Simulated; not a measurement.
Input file:

```yaml
crystal:
  periodic: [false, false, false]
  atoms:
    - {symbol: Ge, position_ang: [0.000000, -0.088165, 1.003333]}
    - {symbol: P, position_ang: [0.000000, 0.538146, -1.251469]}
    - {symbol: N, position_ang: [0.000000, -0.676259, -2.205119]}
    - {symbol: H, position_ang: [0.000000, -0.785688, -3.207505]}
basis:
  gaussian: {orbitals: STO-3G}
magnetization: {spin_polarized: false, initial_magnetization: 3}
correlation: {method: fic_mrcisd_q, electrons: all, active_space: {window: {electrons: 5, orbitals: 5}, places: [1, 2]}}
scf: {lower_state_search: off}
```

```sh
$ dft run in.yaml --threads 1 --pin off --events-out ev --progress --plain --max-ram 2393MiB
```

How does this run end?

Refused. The input was made wrong on purpose (two definitions of the active space), so the run isn't a sound calculation of what was asked.
```
Error: invalid value for `correlation.active_space`: name one of window, places and ras
```

Time and hardware: the calculation behind this (4 atoms in its input) lasted 0.03 s of wall time on one thread of Arm Neoverse V2. The host was shared with other jobs. The program was a development build.
